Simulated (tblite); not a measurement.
C₂H₄Cl (SMILES [CH2-]CCl), charge -1, singlet, at the geometry of the source list; IPEA1-xTB (tblite).

The tblite input:
```
$ tblite run mol.xyz --method ipea1 --charge -1 --spin 0 --json tblite.json --no-restart

# file mol.xyz
7

C     -0.52440100     0.29802200     0.00000000
C      0.98142600     0.13821800     0.00000000
Cl    -1.34795400    -1.28958400     0.00000000
H     -0.86938000     0.83203500     0.88524800
H     -0.86938000     0.83203500    -0.88524800
H      1.31484500    -0.40536400     0.88539800
H      1.31484500    -0.40536400    -0.88539800
```

It wrote (shortened):

```
xTB calculator
 | screened Coulomb repulsion
 | Coulomb electrostatics
 |  * isotropic Klopman-Ohno-Mataga-Nishimoto electrostatics
 |  * onsite third-order electrostatics
 | DFT-D3(BJ) dispersion correction

halogen bonding energy    0.0000000000000E+00 Eh
repulsion energy          1.2317793507576E-01 Eh
dispersion energy        -1.7181167990165E-03 Eh
number of electrons       2.0000000000000E+01 e
integral cutoff           4.0000000000000E+01 bohr

------------------------------------------------------------
  cycle        total energy    energy error   density error
------------------------------------------------------------
      1     -11.47493409145  -1.1596394E+01   5.0204378E-01
      2     -11.44336874000   3.1565351E-02   3.0586916E-01
      3     -11.42640715498   1.6961585E-02   2.8364342E-01
      4     -11.57062424230  -1.4421709E-01   4.1757732E-02
      5     -11.57822178094  -7.5975386E-03   1.0182644E-02
      6     -11.57779328598   4.2849496E-04   1.2055635E-02
      7     -11.57839018704  -5.9690106E-04   1.2517932E-03
      8     -11.57839128949  -1.1024532E-06   7.7935765E-04
      9     -11.57839359851  -2.3090174E-06   1.0248580E-04
     10     -11.57839363961  -4.1104759E-08   1.6497294E-05
------------------------------------------------------------

electronic energy        -1.1699853457891E+01 Eh
total energy             -1.1578393639614E+01 Eh

Post processing:
 | Mayer-Wiberg bond orders

[Info] JSON dump of results written to 'tblite.json'
```
